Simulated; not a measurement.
# What a trial cell of YIn relaxes into

Theory: DFT PBE, scalar-relativistic, plane waves, PAW. Cutoff 420 eV, Γ-centred k mesh, Gaussian smearing, no spin polarisation in the final step.

YIn was placed on the rock salt structure type (Fm-3m, No. 225), with Y in place of Na, In in place of Cl, at a guessed volume.

```xyz
2
Lattice="0.0000 2.9833 2.9833 2.9833 0.0000 2.9833 2.9833 2.9833 0.0000" Properties=species:S:1:pos:R:3 pbc="T T T"
Y     0.0000    0.0000    0.0000
In    2.9833    2.9833    2.9833
```

Cell and atoms relax at zero pressure; the relaxation can't lower the symmetry of the start. After a coarse first stage the cell is made exact in the group found at 0.06 Å.

The zero of energy is the elements' standard structures at the same level; no fitted shifts are applied.

What does it relax into?

It keeps Fm-3m (No. 225). The result has the rock salt structure. Conventional cell: a = 6.257 Å. Around Y lie 6 In at 3.13 Å; In is coordinated by 6 Y at 3.13 Å.

Space group Fm-3m (No. 225). a = 6.257 Å, b = 6.257 Å, c = 6.257 Å, α = 90.00°, β = 90.00°, γ = 90.00°
```
atom site symmetry x y z
   Y    4a m-3m  0.0000  0.0000  0.0000
  In    4b m-3m  0.5000  0.0000  0.0000
```

What are its volume, energy, density and gap?

The volume per atom is 30.63 Å³. The density is 5.52 g/cm³. The energy over the elements is -0.13 eV/atom and the gap on the 16×16×16 mesh is 0 eV (a metal).

The final run used a 16×16×16 mesh on its 2-atom cell and 0.10 eV smearing. For metals, differences of a few meV/atom aren't resolved. Symmetry constrained the relaxation, so the result can be a saddle point. The steps took roughly 40 core-seconds in all.

Cost: 3 runs of about 0.62 core-minutes in all, on Arm Neoverse N1 (shared hosts).